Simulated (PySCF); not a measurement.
Property card for 2-chlorothiophene, `Clc1cccs1`

Compound: 2-chlorothiophene, C4H3ClS.
Geometry (PBE0-D3(BJ)/def2-SVP, Å), atoms numbered from 1 in this order:
```xyz
9
C4H3ClS angstrom
Cl     2.7330    0.6236   -1.0175
C      1.1336    0.3874   -0.4579
C      0.5931   -0.7690    0.0397
C     -0.7710   -0.5957    0.4080
C     -1.2273    0.6750    0.1818
S     -0.0051    1.6866   -0.4816
H      1.1571   -1.6967    0.1325
H     -1.3921   -1.3892    0.8254
H     -2.2214    1.0781    0.3698
```

Among its groups: aromatic ring with sulfur and C–Cl bond.

**PBE0-D3(BJ)/def2-SVP geometry optimisation, gas phase (PySCF)**

```
Point group                  : Cs
Rotational constants A, B, C : 5.382, 1.872, 1.389 GHz
```

PBE0/pcSseg-1 ground state and GIAO shieldings, non-relativistic (PySCF):

```
Dipole moment                                               : 1.60 D
HOMO energy                                                 : -6.85 eV
LUMO energy                                                 : -0.77 eV
HOMO–LUMO gap                                               : 6.08 eV
Lowest Hirshfeld atomic charge                              : -0.08 e on C3/C5
Highest Hirshfeld atomic charge                             : +0.11 e on S6
13C chemical shifts (computed TMS as zero) by class         : 145.5 (C2), 131.3 (C5), 131.1 (C3), 130.9 (C4) ppm
1H chemical shifts (computed TMS as zero) by class          : 6.96 (H8), 6.96 (H7), 6.91 (H9) ppm
Isotropic shieldings of nuclei other than C and H, by class : 255 (S6), 752 (Cl1) ppm
Mayer bond orders between heavy atoms                       : Cl1–C2 1.06, C2–C3 1.49, C3–C4 1.26, C4–C5 1.59, C5–S6 1.15, S6–C2 1.13
```

Monoisotopic mass from the formula: 117.9644 u.

The rotational constants make it an asymmetric top with κ = (2B − A − C)/(A − C) = -0.76, nearer the prolate limit (−1). With B = h/(8π²I), that is 505.379 GHz u Å² over I, the principal moments of inertia are 93.9, 270.0 and 363.9 u Å² (most abundant isotopes); the inertial defect Ic − Ia − Ib is 0.0 u Å² (zero for a rigid planar frame, negative otherwise). The dipole matches unit charges of opposite sign 0.33 Å apart (1 e·Å = 4.8032 D).

Wall-clock times with 9 atoms in the input: PBE0/pcSseg-1 NMR shielding, 12 s; PBE0-D3(BJ)/def2-SVP geometry optimisation, 25 s. They ran on one thread (processor not recorded). This isn't a like-for-like benchmark.
